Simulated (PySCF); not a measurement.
## Which functional comes closest?

Molecule: SMILES CCC(=O)OC, C₄H₈O₂.

Bonds (- single, = double, # triple, : aromatic): C1-C2 1.515 Å, C2-C3 1.506 Å, C3=O4 1.203 Å, C3-O5 1.340 Å, O5-C6 1.416 Å. C1 carries H7, H8, H9; C2 carries H10, H11; C6 carries H12, H13, H14.

Geometry PBE0-D3(BJ)/def2-SVP throughout; GIAO in PySCF 2.14, gas phase, one conformer, non-relativistic; equivalent atoms averaged; basis pcSseg-1.

Reference values (measured; solution, not stated per compound (mostly CDCl3 or CCl4); Pretsch, Buehlmann, Badertscher, Structure Determination of Organic Compounds, 4th ed. (2009)): δ(C2) = 27.2 ppm, δ(C1) = 9.2 ppm, δ(H10/H11) = 2.32 ppm, δ(H7/H8/H9) = 1.15 ppm. Computed shifts are taken against TMS, calculated as an isolated molecule at each level.

How do the functionals HF, LDA, PBE, BLYP, BP86, OPBE, KT2, KT3, B97-D, B3LYP, PBE0, mPW1PW91, WP04, B97-2, BHandHLYP, CAM-B3LYP, wB97X-D, LC-wPBE perform against the reference? Times are CPU seconds on shared hosts with different chips, so compare them loosely.

## Answers


```tsv
functional	kind	C2	C1	H10/H11	H7/H8/H9	mean abs. error C	mean abs. error H	core-s
HF	Hartree–Fock	26.5	10.0	2.05	1.19	0.8	0.16	5.1
LDA	LDA	28.8	7.5	2.29	0.95	1.7	0.11	15
PBE	GGA	28.8	9.8	2.24	0.99	1.1	0.12	18
BLYP	GGA	29.8	10.6	2.23	1.02	2.0	0.11	18
BP86	GGA	29.1	10.0	2.23	1.00	1.4	0.12	18
OPBE	GGA	28.0	10.5	2.24	1.01	1.1	0.11	18
KT2	GGA	27.8	10.0	2.19	1.00	0.7	0.14	15
KT3	GGA	28.2	11.1	2.20	1.03	1.5	0.12	15
B97-D	GGA	29.0	11.0	2.23	1.05	1.8	0.09	15
B3LYP	global hybrid	29.2	10.2	2.18	1.06	1.5	0.11	10
PBE0	global hybrid	28.3	9.6	2.17	1.04	0.8	0.13	9.2
mPW1PW91	global hybrid	28.5	9.8	2.16	1.05	1.0	0.13	9.7
WP04	global hybrid	30.9	12.2	2.16	1.09	3.3	0.11	15
B97-2	global hybrid	28.3	10.3	2.17	1.06	1.1	0.12	16
BHandHLYP	global hybrid	28.3	9.9	2.13	1.11	0.9	0.11	19
CAM-B3LYP	range-separated hybrid	28.7	9.4	2.15	1.06	0.9	0.13	24
wB97X-D	range-separated hybrid	28.5	9.9	2.13	1.06	1.0	0.14	18
LC-wPBE	range-separated hybrid	28.0	9.2	2.10	1.04	0.4	0.16	25
```

For 13C the closest is LC-wPBE (0.4 ppm) and the furthest WP04 (3.3 ppm).

For 1H the closest is B97-D (0.09 ppm, with OPBE, WP04, BLYP, B3LYP, LDA, BHandHLYP, PBE, KT3, BP86, B97-2 practically level) and the furthest LC-wPBE (0.16 ppm). One molecule is a small sample, and vibrational and solvent effects are absent from the calculation.

Hardware used for the timed runs behind this: one thread of Arm Neoverse V1 or Arm Neoverse V2 (where recorded). Some machines were shared with other jobs.
